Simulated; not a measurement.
Two isomers of C3H7NO: A = `CC(N)C=O`, B = `COCC=N`.

Gas-phase electronic energies from the program, PBE0-D4/def2-TZVP geometries. CCSD(T)/CBS is the MP2 limit (def2-TZVPP, def2-QZVPP) plus CCSD(T) − MP2 in def2-TZVPP, frozen cores. Functionals use def2-TZVPP. B3LYP here is the variant with VWN-RPA as its local correlation; programs differ in this. One conformer a species, not always the lowest.

(1) Which isomer does CCSD(T)/CBS put lower? Give the gap. (Best estimate.)

(2) Give E(B) − E(A) in kcal/mol with B3LYP, B2PLYP, HF/def2-TZVPP, B3LYP-D4, PBE0-D4, CCSD/def2-TZVPP, ωB97M-V. (Estimate.)

Largest T1 diagnostic: 0.013.

Results:

(1) The calculation gave: A, by 19.7 kcal/mol.

(2) Computed: B3LYP 18.2, B2PLYP 19.4, HF/def2-TZVPP 18.8, B3LYP-D4 18.6, PBE0-D4 20.2, CCSD/def2-TZVPP 19.3, ωB97M-V 19.8. None reverses the order clearly.

Wall times of runs on species here: CCSD(T)/def2-TZVPP single point (2 runs), 50 s to 2.8 min each. They ran on 4 threads of Arm Neoverse V1 or Intel Xeon 6975P-C. Shared hosts; development build.
